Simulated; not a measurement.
**C₂H₂ClNS: an energy map over bond length N1–C2 and angle C4–C2–N1**

A grid of calculations on C2H2ClNS, SMILES N=C(Cl)C=S, to see where the energy is lowest and how it rises around there.

Method: RKS PBE0-D4/def2-SVP; program: unnamed code.

## 1. Starting geometry

SMILES `N=C(Cl)C=S`, 7 atoms, charge 0, spin multiplicity 1.

Atoms are counted from 1 here; the program's logs count them from 0.

Bond lengths: N1–C2 1.270 Å, N1–H6 1.042 Å, C2–Cl3 1.762 Å, C2–C4 1.497 Å, C4–S5 1.630 Å, C4–H7 1.109 Å. Angles: C2–N1–H6 107.4°, N1–C2–Cl3 119.8°, N1–C2–C4 127.9°, Cl3–C2–C4 112.3°, C2–C4–S5 123.1°, C2–C4–H7 114.9°, S5–C4–H7 121.9°.

Coordinates:

```
atom    x (Å)    y (Å)    z (Å)
  N1  -0.4914   0.1039   1.4933
  C2   0.1945  -0.3337   0.5176
 Cl3   1.3867  -1.6038   0.7835
  C4   0.1355   0.0978  -0.9148
  S5  -0.8696   1.2620  -1.4538
  H6  -1.1262   0.8417   1.1215
  H7   0.8316  -0.4358  -1.5929
```

This geometry comes from a loose relaxation at PBE in a small basis, which is not shown.

## 3. Plan of the scan

First coordinate, bond length N1–C2: 11 values from 1.081 to 1.759 Å. Second coordinate, angle C4–C2–N1: 11 values from 92.4 to 162.4 °.

Nothing else is relaxed (all other coordinates rigid). Energies count from the relaxed molecule at the same level. Points are written as (first, second).

(The set-up runs are not shown.)

## 4. The run at (1.284 Å, 148.4°)

Contents of input.yaml:

```yaml
crystal:
  periodic: [false, false, false]
  atoms:
    - { symbol: "N", position_ang: [-0.485947, 0.104316, 1.476999] }
    - { symbol: C, position_ang: [0.21002, -0.343882, 0.495468] }
    - { symbol: Cl, position_ang: [1.386591, -1.602518, 0.761013] }
    - { symbol: C, position_ang: [0.534618, -0.293231, -0.960312] }
    - { symbol: S, position_ang: [-0.191371, 0.710615, -1.99285] }
    - { symbol: H, position_ang: [-1.116163, 0.83541, 1.116532] }
    - { symbol: H, position_ang: [1.31405, -0.997364, -1.285732] }
basis:
  gaussian: { orbitals: def2-SVP }
hamiltonian:
  xc: pbe0
  dispersion: d4
output:
  forces: true
```

Started as:

```bash
> dft run input.yaml --threads 1 --pin off --max-ram 2560MiB --backend cpu --events-out ev --progress --plain --runs-dir out
```

The session goes on with these runs: all other points of the grid.

Q: Predict the outcome of this session. Wanted: lowest point; dipole moment.

As calculated:

| quantity | value |
| --- | --- |
| lowest point | (1.284 Å, 127.4°), 0.6 kcal/mol |
| highest computed point (blank points may lie higher) | (1.081 Å, 92.4°), 144 kcal/mol above the lowest |
| dipole moment (D) | 1.09 at (1.216 Å, 155.4°) to 2.21 at (1.759 Å, 92.4°); 1.67 at the lowest point |
| time for the whole task | 8.6 min on 1 thread, shared host |

What this shows: The lowest computed point is at (1.284 Å, 127.4°), 0.6 kcal/mol from the relaxed molecule at the same level. The grid is coarse, so the true minimum lies between grid points and may sit elsewhere than the lowest one. The highest computed point, (1.081 Å, 92.4°), lies 144 kcal/mol above the lowest.

Hardware for the timed run behind this: one thread of Arm Neoverse V2. The machine was shared with other jobs. The program was a development build.
